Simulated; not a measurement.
## What a trial cell of Y₂Pb relaxes into

Theory: DFT PBE, scalar-relativistic, plane waves, PAW. Cutoff 420 eV, Γ-centred k mesh, Gaussian smearing, no spin polarisation in the final step.

The start puts Y₂Pb on the anti-cadmium chloride structure type (R-3m, No. 166), with Pb in place of Cd, Y in place of Cl, at a guessed volume.

```xyz
3
Lattice="2.0274 1.1705 6.1232 -2.0274 1.1705 6.1232 0.0000 -2.3410 6.1232" Properties=species:S:1:pos:R:3 pbc="T T T"
Y     0.0000    0.0000   13.7772
Y     0.0000    0.0000    4.5924
Pb    0.0000    0.0000    0.0000
```

Steps on the 6×6×6 mesh (3 atoms). 12 of 12 steps are shown, and the free energy counts from the last. Trial steps that were taken back and renewals of the plane-wave basis can be among the rows.

| step | ΔF (meV/atom) | V (Å³/atom) | P (GPa) | largest force component (eV/Å) |
| --- | --- | --- | --- | --- |
| 1 | 421.5 | 29.06 | 18.00 | 2.971 |
| 2 | 40.1 | 31.86 | 4.08 | 0.481 |
| 3 | 12.9 | 33.50 | 1.14 | 0.185 |
| 4 | 9.6 | 34.34 | -0.24 | 0.047 |
| 5 | 9.2 | 34.30 | -0.10 | 0.034 |
| 6 | 8.7 | 34.37 | -0.08 | 0.039 |
| 7 | 5.8 | 34.52 | 0.09 | 0.025 |
| 8 | 6.8 | 34.86 | 0.50 | 0.369 |
| 9 | 2.1 | 34.73 | -0.03 | 0.023 |
| 10 | 0.9 | 34.80 | 0.01 | 0.091 |
| 11 | 0.5 | 34.70 | 0.01 | 0.026 |
| 12 | 0.0 | 34.70 | 0.04 | 0.026 |

A final relaxation ran on a 12×12×12 mesh. The relaxed crystal, R-3m (No. 166):

```cif
data_structure
_symmetry_space_group_name_H-M 'R-3m:H'
_symmetry_Int_Tables_number 166
_cell_length_a 4.4942
_cell_length_b 4.4942
_cell_length_c 17.8498
_cell_angle_alpha 90.000
_cell_angle_beta 90.000
_cell_angle_gamma 120.000
_cell_volume 312.22
loop_
_atom_site_label
_atom_site_type_symbol
_atom_site_symmetry_multiplicity
_atom_site_Wyckoff_symbol
_atom_site_fract_x
_atom_site_fract_y
_atom_site_fract_z
_atom_site_occupancy
Y1 Y 6 c 0.00000 0.00000 0.75919 1
Pb1 Pb 3 a 0.00000 0.00000 0.00000 1
```

```
Volume per atom          : 34.69 Å³
Density                  : 6.14 g/cm³
Energy over the elements : -0.10 eV/atom
Gap on the 12×12×12 mesh : 0 eV (a metal)
```

Formation energies are uncorrected and refer to the elements' standard structures at the same level.

The final run used a 12×12×12 mesh on its 3-atom cell and 0.10 eV smearing. The k mesh leaves about 4 meV/atom of noise in metals. Spin–orbit coupling is left out.

A structure relaxed within its symmetry needn't be a true minimum.

Cost: 3 runs of about 3.7 core-minutes in all, on AMD EPYC 7R43 (Zen 3) (shared hosts).